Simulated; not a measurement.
Program: an electronic-structure code.

Input:

```yaml
crystal:
  periodic: [false, false, false]
  atoms:
    - { symbol: B, position_ang: [0.053786, -0.281615, -0.293204] }
    - { symbol: H, position_ang: [-0.159055, -0.843949, 0.744605] }
    - { symbol: "N", position_ang: [1.352881, -0.199434, -0.765337] }
    - { symbol: H, position_ang: [2.139377, -0.596382, -0.282624] }
    - { symbol: H, position_ang: [1.594264, 0.237139, -1.637286] }
    - { symbol: H, position_ang: [-0.837151, 0.193225, -0.940791] }
    - { symbol: "N", position_ang: [0.069329, 2.413793, 1.365508] }
    - { symbol: H, position_ang: [0.887299, 2.113231, 0.854282] }
    - { symbol: H, position_ang: [-0.683959, 2.465594, 0.693254] }
    - { symbol: H, position_ang: [-0.163673, 1.661098, 1.998894] }
basis:
  gaussian: { orbitals: def2-SVP }
hamiltonian:
  xc: { name: BHLYP }
  dispersion: d4
neb:
  order_check: false
  images: 7
  f_tol: 0.05
  max_iterations: 8
  max_displacement: 0.5
  optimiser: fire
  final_atoms:
    - { symbol: B, position_ang: [0.2651819, 0.65218657, -0.75155377] }
    - { symbol: H, position_ang: [-0.57224653, 0.28100016, 3.30001605] }
    - { symbol: "N", position_ang: [1.49484605, 0.0551014, -1.07764406] }
    - { symbol: H, position_ang: [1.56984419, -0.66096241, -1.77386622] }
    - { symbol: H, position_ang: [2.36728224, 0.27840524, -0.63421004] }
    - { symbol: H, position_ang: [-0.72041125, 0.30009549, -1.34498696] }
    - { symbol: "N", position_ang: [0.12957483, 1.64190024, 0.24312894] }
    - { symbol: H, position_ang: [0.89685525, 2.03019585, 0.76106138] }
    - { symbol: H, position_ang: [-0.74651045, 2.09232051, 0.42591565] }
    - { symbol: H, position_ang: [-0.43131824, 0.49245694, 2.58944004] }
  initial_path: idpp
  relax_end_points: true
```

Run as:

```bash
$ dft run input.yaml --threads 2 --pin off --max-ram 3072MiB --backend cpu --events-out ev --progress --plain --runs-dir out
```

What happens when this is run?

The input was rejected before any iteration.

```
Error: invalid value for `basis.gaussian`: such a run doesn't read neb.relax_end_points; remove what it names
```

Timing: the BHLYP-D4/def2-SVP path search behind this (10 atoms in its input) lasted 0.02 s of wall time on 2 threads of Arm Neoverse V1. The host was shared, and the program was a development build.
